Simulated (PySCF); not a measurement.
PySCF input:

```python
from pyscf import gto, scf, mp, cc as ccmod

mol = gto.M(
    atom='''
    O    -1.66114469    0.13057589    0.03706797
    C    -0.58344504   -0.40829064   -0.06362926
    S     1.04936424    0.08782104    0.00532698
    ''',
    basis='cc-pvdz',
    charge=-1,
    spin=1,
    verbose=4,
)

mf = scf.UHF(mol)
mf.conv_tol = 1e-10
mf.max_cycle = 100
mf.kernel()
mo, _, stable, _ = mf.stability(return_status=True)
if not stable:
    mf.kernel(mf.make_rdm1(mo, mf.mo_occ))
mp2 = mp.MP2(mf, frozen=7).run()
cc = ccmod.CCSD(mf, frozen=7)
cc.max_cycle = 100
cc.kernel()
et = cc.ccsd_t()
print(f'E(CCSD(T)) = {cc.e_tot + et:.9f}')
```

Question: Which total energy does the run end on?

Answer: -510.71595 Eh (CCSD(T)/cc-pVDZ).
